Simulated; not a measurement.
Input file for the program: U-B3LYP/cc-pV(T+d)Z on SH, 2S+1 = 2, a point of a bond scan (R = 3.099 Å). Files ending in .json are basis or fitting sets from the Basis Set Exchange.

Input:
```yaml
crystal:
  periodic: [false, false, false]
  atoms:
    - {symbol: S, position_ang: [-0.00000000, -0.00000000, -0.07925626]}
    - {symbol: H, position_ang: [0.00000000, 0.00000000, 3.01966364]}
basis:
  gaussian:
    orbitals: cc-pV_T+d_Z.json
hamiltonian:
  xc: {name: B3LYP}
magnetization: {spin_polarized: true, initial_magnetization: 1}
```

Output:

```
WARN dft: RAYON_NUM_THREADS=2 ignored (pool sized by the plan → 2); use --threads N
Functional definition: B3LYP
integrals: 0.01 GiB planned
361 factors; their error is unknown
mean field: 0.12 GiB planned
mean field evaluation 1: about -10843.8700 eV, gradient 1.4e1 eV
mean field evaluation 2: about -10833.6683 eV, gradient 3.1e1 eV
mean field evaluation 4: about -10847.2003 eV, gradient 2.4e0 eV
mean field evaluation 8: about -10847.6675 eV, gradient 2.1e-2 eV
mean field evaluation 16: about -10847.6740 eV, gradient 1.7e-5 eV
mean field evaluation 32: about -10847.6740 eV, gradient 6.6e-5 eV
mean field evaluation 64: about -10847.2239 eV, gradient 1.3e-1 eV
mean field -10847.67396121 eV, -398.6446652569 hartree, gradient 6.7e-6 eV, S^2 1.681055; 9 other end points of the search recorded, 0 dependent functions left out
reference -10847.67413584 eV, -398.6446716744 hartree; 9, 8 occupied and 44, 45 virtual orbitals, 361 factors
Total energy: -10847.67413584 eV, -398.6446716744 hartree
```

The calculation finished and met its thresholds. Its determinant has ⟨S²⟩ = 1.68, a mixture of spin states.

Cost: about 5 core-seconds (a rough figure).
